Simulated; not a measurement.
Reactions of `C=C(O)NC`.

Gas-phase electronic energies from the program, PBE0-D4/def2-TZVP geometries. CCSD(T)/CBS adds triple-zeta CCSD(T) − MP2 to the extrapolated MP2 energy (def2 sets, frozen cores). This one scheme is used for every species. Functionals use def2-TZVPP. B3LYP here is the variant with VWN-RPA as its local correlation; programs differ in this. One conformer a species, not always the lowest.

```csv
reaction,B3LYP-D4 (kJ/mol),PBE-D4 (kJ/mol),PBE0-D4 (kJ/mol),CCSD(T)/CBS(def2) (kJ/mol)
`C=C(O)NC` + H₂S → `C=C(O)S` + CH₃NH₂,33,29,35,29
`C=C(O)NC` + NH₃ → `C=C(N)NC` + H₂O,0,0,0,-4
`C=C(O)NC` + H–F → `C=C(O)F` + CH₃NH₂,41,42,46,50
`C=C(O)NC` + `C1=CN1` → `CN1C=C1` + `C=C(N)O`,-4,-5,-4,-5
`C=C(O)NC` + `CCC(C)(C)C` → `CC(C)C(C)(C)C` + `C=C(N)O`,-15,-16,-17,-22
```

Largest T1 diagnostic: 0.012, for `C=C(O)S`.

Wall times of runs on species here: PBE0-D4/def2-TZVP vibrational analysis (11 runs), 0.8 s to 3.7 min each. They ran on 2 to 4 threads of various AMD EPYC and Arm Neoverse processors (where recorded). Some shared hosts; development build.
